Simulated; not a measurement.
# H3Si: rigid scan of one bond length in Python

The task is a rigid scan of one bond length, for H3Si.

Computed with the Python package of the program. Level of theory: CCSD(T)/6-31G*.

## 1. The system

Bond lengths: Si1–H2 1.449 Å, Si1–H3 1.449 Å, Si1–H4 1.448 Å. Angles: H2–Si1–H3 115.4°, H2–Si1–H4 115.4°, H3–Si1–H4 115.3°.

No structure file is read: the coordinates are typed or built in the script.

## 2. Script

Input file scan_h3si.py:

```python
import dft
import matplotlib.pyplot as plt
import numpy as np


def main() -> None:
    geometry = (
        dft.Crystal.molecule()
        .atom("Si", (0.20656, -0.0189, -0.11509))
        .atom("H", (0.58711, 0.66178, 1.10564))
        .atom("H", (-0.19496, -1.40159, 0.04339))
        .atom("H", (-0.59871, 0.75871, -1.03394))
    )

    symbols = [site.symbol for site in geometry.cartesian_sites]
    start = np.array([site.position_ang for site in geometry.cartesian_sites])
    axis = (start[2] - start[0]) / np.linalg.norm(start[2] - start[0])
    moving = [2]
    lengths, energies = [1.275, 1.333, 1.391, 1.449, 1.506, 1.564, 1.622, 1.709], []
    for length in lengths:
        xyz = start.copy()
        xyz[moving] += (length - np.linalg.norm(start[2] - start[0])) * axis
        point = dft.Crystal.molecule()
        for symbol, place in zip(symbols, xyz):
            point = point.atom(symbol, place.tolist())
        base = (
            point.calculation()
            .basis(gaussian="6-31G*")
            .correlation("ccsd_t")
            .spin("collinear", total=1)
        )
        data = base.run().report
        energies.append(data["free_energy_ev"])
        print(f"r = {length:6.3f} A  E = {energies[-1]:.5f} eV  <S^2> = {abs(data['mean_field']['state']['spin_squared']):.3f}")

    fit = np.polynomial.Polynomial.fit(lengths, np.array(energies) - min(energies), 4).convert()
    roots = [r.real for r in fit.deriv().roots() if abs(r.imag) < 1e-9 and fit.deriv(2)(r.real) > 0]
    r_e = min(roots, key=lambda r: abs(r - lengths[int(np.argmin(energies))]))
    print(f"minimum of the fit at {r_e:.4f} A, force constant {fit.deriv(2)(r_e):.2f} eV/A^2")
    plt.figure(figsize=(4.5, 3))
    plt.plot(lengths, np.array(energies) - min(energies), "o-")
    plt.xlabel("bond length (A)")
    plt.ylabel("E - E(min) (eV)")
    plt.tight_layout()
    plt.savefig("scan.png", dpi=100)


if __name__ == "__main__":
    main()
```

## 3. Running it

On the command line:

```bash
$ python scan_h3si.py
```

The log of the run:

```text
r =  1.275 A  E = -7909.64988 eV  <S^2> = 0.756
r =  1.333 A  E = -7909.95487 eV  <S^2> = 0.756
r =  1.391 A  E = -7910.13728 eV  <S^2> = 0.756
r =  1.449 A  E = -7910.22366 eV  <S^2> = 0.756
r =  1.506 A  E = -7910.23571 eV  <S^2> = 0.756
r =  1.564 A  E = -7910.19085 eV  <S^2> = 0.756
r =  1.622 A  E = -7910.10224 eV  <S^2> = 0.757
r =  1.709 A  E = -7909.91146 eV  <S^2> = 0.757
minimum of the fit at 1.4876 A, force constant 18.55 eV/A^2
```

Wall time 2.9 s (1 thread of Arm Neoverse V1, shared host); peak memory 0.17 GiB.

## 4. The runs side by side

One row for each of the 8 runs:

```tsv
run	distance (Å)	energy from run 5 (eV)	<S²>	iterations in all	CPU time (s)
1	1.27	0.5858	0.76	16	0.19
2	1.33	0.2808	0.76	16	0.19
3	1.39	0.0984	0.76	16	0.19
4	1.45	0.0120	0.76	16	0.18
5	1.51	0.0000	0.76	16	0.19
6	1.56	0.0449	0.76	16	0.19
7	1.62	0.1335	0.76	16	0.19
8	1.71	0.3243	0.76	16	0.19
```

## 5. Outcome

| quantity | value |
| --- | --- |
| bond length at the fit's minimum | 1.4876 Å |
| runs compared | 8 |
| range of energy | 0.586 eV |
| lowest point, distance (Å) | 1.51 |

In words: The curve has its lowest point inside the range, at 1.51. The ends stand 0.586 and 0.324 eV above it. The distance scanned is the script's pair 0, 2. Reading the output:
- The rest of the molecule is held rigid at a force-field or estimated start geometry, and the basis set is modest; single-reference methods fail as a bond breaks.
- S² is that of the Hartree-Fock reference.
